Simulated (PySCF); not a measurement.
# Excitation energies in several basis sets

C₄H₄O₂.
Atom-mapped SMILES: `[CH2:1]=[C:2]1[CH2:3][C:4](=[O:5])[O:6]1` (hydrogens: H7, H8 on C1; H9, H10 on C3)

TDDFT with PBE0 (PySCF), vertical singlets, core orbitals frozen in the response, spherical d and f functions. Isolated species at its PBE0-D3(BJ)/def2-SVP geometry, gas phase.

Q: Compare 6-31G*, def2-SVP, 6-31+G*, def2-SVPD, aug-cc-pVDZ, def2-TZVP and def2-TZVPD for this molecule.

A: 

```tsv
basis	functions	diffuse	S1 (eV)	S2 (eV)	S3 (eV)	S4 (eV)	S5 (eV)	LUMO (eV)	α (au)
6-31G*	92	no	6.00	6.34	7.44	7.56	8.52	0.10	43.5
def2-SVP	104	no	6.01	6.39	7.35	7.46	8.12	-0.07	44.7
6-31+G*	116	yes	6.00	6.23	6.58	6.92	7.26	-0.26	50.8
def2-SVPD	158	yes	5.97	6.20	6.89	7.19	7.32	-0.37	53.4
aug-cc-pVDZ	174	yes	5.96	6.17	6.29	6.82	7.04	-0.34	54.5
def2-TZVP	210	no	5.99	6.25	7.20	7.26	7.41	-0.23	51.2
def2-TZVPD	264	yes	5.97	6.18	6.52	7.02	7.21	-0.32	54.5
```

States are compared by their number. Against the largest diffuse basis here (def2-TZVPD, itself not a converged limit), sets without diffuse functions differ by up to 0.04 eV in S1 and 1.31 eV in S5; the smaller diffuse sets differ by up to 0.03 and 0.17 eV. State by state, the largest deviation of a set without diffuse functions is S1 0.04, S2 0.20, S3 0.92, S4 0.54, S5 1.31 eV. The same number needn't mean the same state in each row. Against def2-TZVPD the polarisability deviates by -20% in 6-31G*, -18% in def2-SVP, -7% in 6-31+G*, -2% in def2-SVPD, 0% in aug-cc-pVDZ, -6% in def2-TZVP. A single + in a Pople set puts diffuse functions on heavy atoms only.

Wall-clock times with 10 atoms in the input: TDDFT PBE0/6-31G*, 6.7 s; TDDFT PBE0/def2-SVP, 7.7 s; TDDFT PBE0/6-31+G*, 11 s; TDDFT PBE0/aug-cc-pVDZ, 19 s; TDDFT PBE0/def2-TZVP, 21 s; TDDFT PBE0/def2-TZVPD, 35 s; TDDFT PBE0/def2-SVPD, 66 s. They ran on one thread of Arm Neoverse V1. The times give a sense of scale, and aren't a controlled comparison. The hosts were shared with other jobs, which can slow a run.
